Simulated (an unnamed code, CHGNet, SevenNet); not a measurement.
SrMoO4 (I4₁/a, No. 88): lattice parameter a by level of theory

No measured value is used here.

```json
[
 {"level (code)": "CHGNet-r²SCAN (CHGNet)", "value (Å)": "5.418"},
 {"level (code)": "SevenNet-0 (SevenNet)", "value (Å)": "5.482"},
 {"level (code)": "SevenNet-l3i5 (SevenNet)", "value (Å)": "5.487"},
 {"level (code)": "LDA (unnamed code)", "value (Å)": "5.317"},
 {"level (code)": "PBEsol (unnamed code)", "value (Å)": "5.383"},
 {"level (code)": "r²SCAN (unnamed code)", "value (Å)": "5.410"},
 {"level (code)": "r²SCAN-D4 (unnamed code)", "value (Å)": "5.395"},
 {"level (code)": "r²SCAN+rVV10 (unnamed code)", "value (Å)": "5.384"}
]
```

The unnamed code's density-functional and Hartree–Fock values are scalar-relativistic unless marked +SOC, with PAW data made under PBE.

Machine-learned potentials (CHGNet-r²SCAN, SevenNet-0, SevenNet-l3i5) are trained on DFT data, which may include these solids.

The unnamed code is a quantum-chemistry and plane-wave program.
